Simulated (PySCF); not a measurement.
Gas-phase reaction: 4 C₄H₈ (1-butene) = C₄H₂ + 3 C₄H₁₀ (n-butane)

Method: PySCF energies plus ideal-gas RRHO corrections (1 bar). The comparison is the NASA 1993 polynomial table, which mixes measured and estimated data. After a fit of one offset per element over all species, the range-separated, M06-2X, PBE0/def2-QZVP and CCSD(T)/def2-TZVPP enthalpies, where run, lie to one side of the table for C₄H₂ (+23 kJ/mol): a fault of the table's entry, another state or a shared error of the levels is possible; this was not checked at source. † marks an energy on the PBE0/def2-TZVP geometry and frequencies. All species are closed-shell singlets. The table's entry may be an old estimate for C₄H₂ (not checked at source).

BLYP/def2-TZVP† gives ΔH°(298 K) = 72.3 kJ.

### Question
What does PBE/def2-TZVP† give, and where does the table lie?

### Answer
PBE/def2-TZVP†: 77.5 kJ. Table: 74.8 kJ.
